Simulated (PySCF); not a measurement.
# One shape, several levels: doublet NClO+

Aim: a comparison of 6 runs (UHF/STO-3G, UB3LYP/6-31G*, U-wB97M-V/cc-pVTZ, UB2PLYP/cc-pVTZ, UBHLYP/cc-pVTZ, USCS-MP2/cc-pVTZ) of doublet NClO+. 

The results are computed with PySCF 2.14.0.

11 further runs of the same task are left out: 9 that didn't finish, 2 set aside as unsound or not needed.

## (1) The molecule

The species is NClO+ (3 atoms), meant as a doublet with charge +1. SMILES of the parent species: `O=NCl`. Geometry: relaxed at PBE0-D4/def2-TZVP. That shape belongs to the parent species and isn't relaxed for this state.

Bond lengths: O1–N2 1.127 Å, N2–Cl3 1.944 Å. Angles: O1–N2–Cl3 113.9°.

## (2) The energy at UHF/STO-3G (run 1)

Input file run.py:

```python
from pyscf import gto

molecule = gto.Mole()
molecule.atom = '''
O        1.000080      -0.338330       0.513880
N        0.052050      -0.599550      -0.035840
Cl      -1.052130       0.937900      -0.478040
'''
molecule.charge = 1
molecule.max_memory = 1860
molecule.verbose = 3
molecule.basis = 'sto-3g'
molecule.spin = 1
molecule.build()

hf = molecule.UHF()
hf.conv_tol = 1e-10
hf.kernel()
if not hf.converged:
    hf = hf.newton().run(hf.mo_coeff, hf.mo_occ)

etot = hf.e_tot
print('E = %.10f Eh' % etot)
```

Started as:

```
$ OMP_NUM_THREADS=1 python run.py
```

Log:

```text
converged SCF energy = -581.73753841317  <S^2> = 1.0238593  2S+1 = 2.2573075
E = -581.7375384132 Eh
```

It took 0.8 s on 1 thread of Arm Neoverse V1, shared host; peak memory 0.12 GiB.

## (3) A single-point energy at UB3LYP/6-31G(d) (spherical functions) (run 2)

Input file run.py:

```python
from pyscf import gto, dft

molecule = gto.M(
    atom='''
O        1.000080      -0.338330       0.513880
N        0.052050      -0.599550      -0.035840
Cl      -1.052130       0.937900      -0.478040
''',
    charge=1,
    verbose=3,
    spin=1,
    max_memory=1860,
    basis='6-31g*',
)

calc0 = dft.UKS(molecule)
calc0.xc = 'b3lyp'
calc0.grids.level = 5
calc0.conv_tol = 1e-10
calc0.kernel()
if not calc0.converged:
    calc0 = calc0.newton().run(calc0.mo_coeff, calc0.mo_occ)

e_final = calc0.e_tot
print('Final energy', e_final)
```

Started as:

```
$ OMP_NUM_THREADS=1 python run.py
```

Log:

```text
converged SCF energy = -589.66134544219  <S^2> = 0.76714319  2S+1 = 2.0170703
Final energy -589.6613454421897
```

It took 11 s on 1 thread of Arm Neoverse V1, shared host; peak memory 0.27 GiB.

Runs 3 to 5 aren't shown in full; the table further down has their settings and results.

## (4) The energy at USCS-MP2/cc-pVTZ (run 6)

Input file run.py:

```python
from pyscf import gto, mp

mol = gto.Mole()
mol.atom = [
    ('O', (1.000080, -0.338330, 0.513880)),
    ('N', (0.052050, -0.599550, -0.035840)),
    ('Cl', (-1.052130, 0.937900, -0.478040)),
]
mol.basis = 'cc-pvtz'
mol.spin = 1
mol.verbose = 3
mol.charge = 1
mol.max_memory = 1860
mol.build()

myscf = mol.UHF()
myscf.conv_tol = 1e-10
myscf.kernel()
if not myscf.converged:
    myscf = myscf.newton().run(myscf.mo_coeff, myscf.mo_occ)

pt = mp.MP2(myscf, frozen=7).run()
energy = myscf.e_tot + 1.2 * pt.e_corr_os + pt.e_corr_ss / 3
print(f'total energy: {energy:.8f} hartree')
```

Started as:

```
$ OMP_NUM_THREADS=1 python run.py
```

Log:

```text
converged SCF energy = -588.397907289278  <S^2> = 0.98457931  2S+1 = 2.2222325
E(UMP2) = -588.967550915953  E_corr = -0.569643626675206
E(SCS-UMP2) = -588.951313723945  E_corr = -0.55340643466683
total energy: -588.95131372 hartree
```

It took 5.4 s on 1 thread of Arm Neoverse V1, shared host; peak memory 0.23 GiB.

## (5) All runs side by side

```
run                                level  integration grid  nlc grid  energy (Eh)  HOMO energy (eV)  LUMO energy (eV)   ⟨S²⟩  wall time
  1                           UHF/STO-3G                 –         –  -581.737538            -19.83             -8.09  1.024      0.8 s
  2  UB3LYP/6-31G* (spherical functions)                 5         –  -589.661345            -16.79            -14.40  0.767       11 s
  3                    U-wB97M-V/cc-pVTZ                 5         1  -589.691202            -19.24            -11.72  0.770    1.7 min
  4                      UB2PLYP/cc-pVTZ                 5         –  -589.536585            -18.28            -12.18  0.806       40 s
  5                       UBHLYP/cc-pVTZ                 5         –  -589.663973            -18.36            -12.65  0.800       39 s
  6                     USCS-MP2/cc-pVTZ                 –         –  -588.951314            -20.34             -8.66  0.985      5.4 s
```

## (6) What came out

| quantity | value |
| --- | --- |
| run 6: total energy | -588.95131 Eh |
| run 6: HOMO energy (Hartree–Fock orbitals) (highest over α and β) | -20.34 eV |
| run 6: LUMO energy (Hartree–Fock orbitals) (lowest over α and β) | -8.66 eV |
| run 6: correlation energy (7 core orbitals frozen) | -553.4 mEh |
| run 6: ⟨S²⟩ of the reference determinant | 0.985 |

What this shows: Totals of different functionals can't be ranked against each other. In run 1 the basis is minimal, so the values are rough. Spin contamination of the reference: run 1 ⟨S²⟩ = 1.02, run 6 ⟨S²⟩ = 0.98. All runs together took 3.3 min, the longest 1.7 min.
